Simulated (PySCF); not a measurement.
Molecule: `InChI=1S/C3H3NO/c1-2-4-5-3-1/h1-3H`.

Atom-mapped SMILES (the numbers label the heavy atoms): `[cH:1]1[cH:2][n:3][o:4][cH:5]1`. Each H is labelled by its parent atom.

Spin–spin couplings on one PBE0-D3(BJ)/def2-SVP geometry, PySCF, gas phase, non-relativistic, equivalent pairs averaged; isotopes $^{13}$C, $^{1}$H, $^{15}$N, $^{17}$O; functional B3LYP.

Task: How do the couplings (Hz) change with the basis set? Times are CPU seconds on shared hosts with different chips, so compare them loosely. Far from the basis limit: 6-31G-J, pcJ-0, 6-31G*, def2-TZVP, cc-pVTZ.

Result: 
| basis set | functions | $^{1}J$(C5,H(C5)) | $^{1}J$(C2,H(C2)) | $^{1}J$(C1,H(C1)) | $^{1}J$(C1,C5) | $^{1}J$(N3,O4) | $^{1}J$(C1,C2) | $^{1}J$(O4,C5) | core-s |
| --- | --- | --- | --- | --- | --- | --- | --- | --- | --- |
| 6-31G-J | 72 | 223.8 | 209.2 | 204.3 | 75.5 | -57.9 | 52.8 | 52.0 | 6.8 |
| pcJ-0 | 74 | 193.4 | 181.8 | 181.8 | 60.8 | -53.8 | 41.8 | 51.1 | 6.5 |
| 6-31G* | 76 | 196.9 | 184.9 | 178.2 | 87.3 | -34.8 | 69.4 | 22.2 | 7.6 |
| pcJ-1 | 165 | 212.1 | 197.8 | 193.7 | 77.2 | -44.9 | 55.3 | 37.6 | 14 |
| def2-TZVP | 173 | 201.2 | 187.2 | 183.4 | 76.4 | -47.9 | 54.1 | 40.6 | 24 |
| cc-pVTZ | 192 | 190.4 | 176.8 | 174.9 | 86.8 | -42.5 | 56.8 | 36.6 | 25 |
| aug-cc-pVTZ-J | 290 | 215.6 | 200.6 | 196.4 | 74.4 | -45.9 | 53.0 | 38.3 | 59 |
| pcJ-2 | 327 | 213.1 | 198.4 | 194.2 | 73.0 | -45.5 | 52.0 | 38.0 | 72 |

The Fermi-contact term samples the wavefunction at the nucleus, which is why sets with added tight s functions (names with J) are made for couplings.
